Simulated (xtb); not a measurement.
Species: HN, SMILES `[NH]` (charge 0, multiplicity 1).

Problem. Give a relaxed geometry from GFN2-xTB (xtb).

Solution. The geometry of a diatomic is its bond length alone; this is the end point of the relaxation run with multiplicity 1 (the ground state of NH is a triplet).
Z-matrix (Å, degrees):
```
N
H 1 1.0241
```
